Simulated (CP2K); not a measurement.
# C3H8S (2-propanethiol): Pade/SZV-MOLOPT-SR-GTH (core potential)

Aim: the energy change on altering one bond length of C3H8S (2-propanethiol) at Pade/SZV-MOLOPT-SR-GTH (core potential), from 2 runs. 

The results are computed with CP2K 2026.2.

1 further run of the same task is left out (set aside as unsound or not needed).

### Step 1. The structure to begin with

C3H8S: 12 atoms, total charge 0, spin state singlet. SMILES: `CC(C)S`. Geometry: relaxed at PBE0-D4/def2-TZVP. This is one conformer, not always the lowest.

Bond lengths: C1–C2 1.518 Å, C2–C3 1.518 Å, C2–S4 1.822 Å, C1–H5 1.090 Å, C1–H6 1.094 Å, C1–H7 1.094 Å, C2–H8 1.095 Å, C3–H9 1.095 Å, C3–H10 1.094 Å, C3–H11 1.090 Å, S4–H12 1.344 Å. Some angles: C1–C2–C3 112.3°, C1–C2–S4 111.9°, C3–C2–S4 111.9°, C1–C2–H8 109.0°, C3–C2–H8 109.0°, S4–C2–H8 102.2°, C2–C1–H5 111.4°, C2–C1–H6 110.6°, C2–C1–H7 110.4°, C2–C3–H9 110.4°.

### Step 2. The energy at Pade/SZV-MOLOPT-SR-GTH (core potential)

job.inp

```
&global
    project job
    run_type ENERGY
    print_level MEDIUM
&end global
&force_eval
    method QS
    &dft
        basis_set_file_name BASIS_MOLOPT
        potential_file_name GTH_POTENTIALS
        charge 0
        multiplicity 1
        &qs
            method GPW
            eps_default 1.0E-10
        &end qs
        &mgrid
            cutoff 400
            rel_cutoff 50
            ngrids 4
        &end mgrid
        &poisson
            periodic NONE
            poisson_solver MULTIPOLE
        &end poisson
        &scf
            scf_guess ATOMIC
            eps_scf 1.0E-06
            max_scf 50
            &ot ON
                minimizer DIIS
                preconditioner FULL_ALL
            &end ot
            &outer_scf
                eps_scf 1.0E-06
                max_scf 5
            &end outer_scf
        &end scf
        &xc
            &xc_functional PADE
            &end xc_functional
        &end xc
        # extra output
        &print
            &moments
                periodic F
                reference COM
                max_moment 1
            &end moments
            &mo_cubes
                nlumo 3
                nhomo -1
                write_cube F
            &end mo_cubes
            &hirshfeld OFF
            &end hirshfeld
        &end print
    &end dft
    &subsys
        &cell
            abc [angstrom] 10.2 10.7 10.3
            periodic NONE
        &end cell
        &coord
            C     -0.718200     0.903300    -0.645500
            C      0.229200    -0.261600    -0.424100
            C      0.999400    -0.139100     0.877800
            S     -0.623700    -1.866000    -0.560300
            H     -1.246200     0.810700    -1.595000
            H     -1.464100     0.948900     0.153100
            H     -0.167900     1.849300    -0.642300
            H      0.939900    -0.306500    -1.256300
            H      1.569200     0.795200     0.898300
            H      0.314200    -0.130300     1.730200
            H      1.691000    -0.971700     1.009800
            H     -1.445700    -1.687500     0.488200
        &end coord
        &topology
            &center_coordinates
            &end center_coordinates
        &end topology
        &kind C
            basis_set SZV-MOLOPT-SR-GTH-q4
            potential GTH-PADE-q4
        &end kind
        &kind S
            basis_set SZV-MOLOPT-SR-GTH-q6
            potential GTH-PADE-q6
        &end kind
        &kind H
            basis_set SZV-MOLOPT-SR-GTH-q1
            potential GTH-PADE-q1
        &end kind
    &end subsys
&end force_eval
```

Launch:

```bash
$ OMP_NUM_THREADS=1 cp2k.psmp job.inp > job.out
```

The program printed:

```text
CP2K| version string:                                       CP2K version 2026.2
[...]
 GLOBAL| Method name                                                        CP2K
[...]
 GLOBAL| Run type                                                         ENERGY
[...]
 DFT| Spin restricted Kohn-Sham (RKS) calculation                            RKS
 DFT| Multiplicity                                                             1
[...]
 DFT| Charge                                                                   0
[...]
 FUNCTIONAL| PADE:
 QS| Method:                                                                 GPW
[...]
 QS| Density cutoff [a.u.]:                                                200.0
[...]
 QS| Relative density cutoff [a.u.]:                                        25.0
[...]
                             - Atoms:                                         12
[...]
                             - Spherical basis functions:                     24
[...]
 Number of electrons:                                                         26
[...]
     1 OT DIIS     0.15E+00    0.3     0.38745156       -29.7922766641 -2.98E+01
[...]
     7 OT DIIS     0.15E+00    0.4     0.00000072       -31.7466850519 -4.26E-10
  *** SCF run converged in     7 steps ***
[...]
  Overlap energy of the core charge distribution:               0.00000395634593
  Self energy of the core charge distribution:                -74.28034074364155
  Core Hamiltonian energy:                                     23.27239129873536
  Hartree energy:                                              29.69912369858313
  Exchange-correlation energy:                                -10.43786326191643
  Total energy:                                               -31.74668505189356
[...]
                     Mulliken Population Analysis
 #  Atom  Element  Kind  Atomic population                           Net charge
       1     C        1          4.352188                             -0.352188
       2     C        1          4.185669                             -0.185669
       3     C        1          4.352169                             -0.352169
       4     S        2          5.923435                              0.076565
       5     H        3          0.880776                              0.119224
       6     H        3          0.888506                              0.111494
       7     H        3          0.884535                              0.115465
       8     H        3          0.882410                              0.117590
       9     H        3          0.884574                              0.115426
      10     H        3          0.888436                              0.111564
      11     H        3          0.880793                              0.119207
      12     H        3          0.996510                              0.003490
[...]
  Dipole moment [Debye]
    X= -0.1331527E+00 Y=  0.7017144E+00 Z=  0.6302852E+00  Total=      0.9525714
[...]
 HOMO - LUMO gap [eV] :    7.058717
 ENERGY| Total FORCE_EVAL ( QS ) energy [hartree]            -31.746685051893564
[...]
```

It took 27 s on 1 thread of Arm Neoverse V2, shared host; peak memory 0.77 GiB.

### Step 3. The distorted shape

molecule.xyz

```xyz
12

C     -1.073524     0.925748    -0.229430
C     -0.126124    -0.239152    -0.008030
C      0.644076    -0.116652     1.293870
S     -0.979024    -1.843552    -0.144230
H     -1.601524     0.833148    -1.178930
H     -1.819424     0.971348     0.569170
H     -0.523224     1.871748    -0.226230
H      0.939900    -0.306500    -1.256300
H      1.213876     0.817648     1.314370
H     -0.041124    -0.107852     2.146270
H      1.335676    -0.949252     1.425870
H     -1.801024    -1.665052     0.904270
```

run.inp

```
&GLOBAL
   PROJECT run
   RUN_TYPE ENERGY
   PRINT_LEVEL MEDIUM
&END GLOBAL

&FORCE_EVAL
   METHOD Quickstep
   &DFT
      BASIS_SET_FILE_NAME BASIS_MOLOPT
      POTENTIAL_FILE_NAME GTH_POTENTIALS
      &QS
         METHOD GPW
         EPS_DEFAULT 1.0E-10
      &END QS
      ! plane-wave cutoff in Ry
      &MGRID
         CUTOFF 400
         REL_CUTOFF 50
         NGRIDS 4
      &END MGRID
      &POISSON
         PERIODIC NONE
         POISSON_SOLVER MULTIPOLE
      &END POISSON
      &SCF
         SCF_GUESS ATOMIC
         EPS_SCF 1.0E-06
         MAX_SCF 150
         ADDED_MOS 5
         &DIAGONALIZATION
            ALGORITHM STANDARD
         &END DIAGONALIZATION
         &MIXING
            METHOD PULAY_MIXING
            ALPHA 0.2
            NBUFFER 4
         &END MIXING
      &END SCF
      &XC
         &XC_FUNCTIONAL PADE
         &END XC_FUNCTIONAL
      &END XC
      &PRINT
         &MOMENTS
            PERIODIC F
            REFERENCE COM
            MAX_MOMENT 1
         &END MOMENTS
         &MO ON
            ENERGIES T
            OCCUPATION_NUMBERS T
            NDIGITS 6
            &EACH
               QS_SCF 0
            &END EACH
            ADD_LAST NUMERIC
         &END MO
         &HIRSHFELD OFF
         &END HIRSHFELD
      &END PRINT
   &END DFT
   ! structure
   &SUBSYS
      ! vacuum box
      &CELL
         ABC 10.2 10.7 10.4
         PERIODIC NONE
      &END CELL
      &TOPOLOGY
         COORD_FILE_NAME molecule.xyz
         COORD_FILE_FORMAT XYZ
         &CENTER_COORDINATES
         &END CENTER_COORDINATES
      &END TOPOLOGY
      &KIND C
         BASIS_SET SZV-MOLOPT-SR-GTH-q4
         POTENTIAL GTH-PADE-q4
      &END KIND
      &KIND S
         BASIS_SET SZV-MOLOPT-SR-GTH-q6
         POTENTIAL GTH-PADE-q6
      &END KIND
      &KIND H
         BASIS_SET SZV-MOLOPT-SR-GTH-q1
         POTENTIAL GTH-PADE-q1
      &END KIND
   &END SUBSYS
&END FORCE_EVAL
```

Launch:

```bash
$ OMP_NUM_THREADS=1 cp2k.psmp run.inp > run.out
```

The program printed, shortened:

```text
CP2K| version string:                                       CP2K version 2026.2
[...]
 GLOBAL| Method name                                                        CP2K
[...]
 GLOBAL| Run type                                                         ENERGY
[...]
 DFT| Spin restricted Kohn-Sham (RKS) calculation                            RKS
 DFT| Multiplicity                                                             1
[...]
 DFT| Charge                                                                   0
[...]
 FUNCTIONAL| PADE:
 QS| Method:                                                                 GPW
[...]
 QS| Density cutoff [a.u.]:                                                200.0
[...]
 QS| Relative density cutoff [a.u.]:                                        25.0
[...]
                             - Atoms:                                         12
[...]
                             - Spherical basis functions:                     24
[...]
 Number of electrons:                                                         26
[...]
     1 NoMix/Diag. 0.20E+00    0.3     1.29487303       -30.0616576459 -3.01E+01
[...]
    15 Pulay/Diag. 0.20E+00    0.6     0.00000072       -31.6496133217  1.36E-06
  *** SCF run converged in    15 steps ***
[...]
  Overlap energy of the core charge distribution:               0.00000344622745
  Self energy of the core charge distribution:                -74.28034074364155
  Core Hamiltonian energy:                                     23.14267759252947
  Hartree energy:                                              29.83401155121836
  Exchange-correlation energy:                                -10.34596516800440
  Total energy:                                               -31.64961332167066
[...]
                     Mulliken Population Analysis
 #  Atom  Element  Kind  Atomic population                           Net charge
       1     C        1          4.359901                             -0.359901
       2     C        1          4.128106                             -0.128106
       3     C        1          4.359885                             -0.359885
       4     S        2          5.924851                              0.075149
[...]
  Dipole moment [Debye]
    X= -0.2141126E+00 Y=  0.7587914E+00 Z=  0.7603982E+00  Total=      1.0953602
 ENERGY| Total FORCE_EVAL ( QS ) energy [hartree]            -31.649613321670664
[...]
```

Run time: 9.6 s. Hardware: 1 thread of Arm Neoverse V2, shared host; peak memory 1.1 GiB.

### Step 4. Summary of results

At Pade/SZV-MOLOPT-SR-GTH (core potential):

| quantity | value |
| --- | --- |
| first shape: total energy | -31.74669 Eh |
| first shape: dipole moment | 0.95 D |
| first shape: HOMO energy | -1.71 eV |
| first shape: LUMO energy | 5.35 eV |
| first shape: HOMO–LUMO gap | 7.06 eV |
| distorted shape: total energy | -31.64961 Eh |
| distorted shape: dipole moment | 1.10 D |
| distorted shape: HOMO energy | -1.70 eV |
| distorted shape: LUMO energy | 2.67 eV |
| distorted shape: HOMO–LUMO gap | 4.38 eV |
| energy change with the C2–H8 bond stretched from 1.095 to 1.643 Å | 2.641 eV |

With the C2–H8 bond stretched from 1.095 to 1.643 Å the energy rises by 2.64 eV (255 kJ/mol). The first shape isn't relaxed at this level, so the change isn't measured from a minimum. The minimal basis adds a large error of its own.
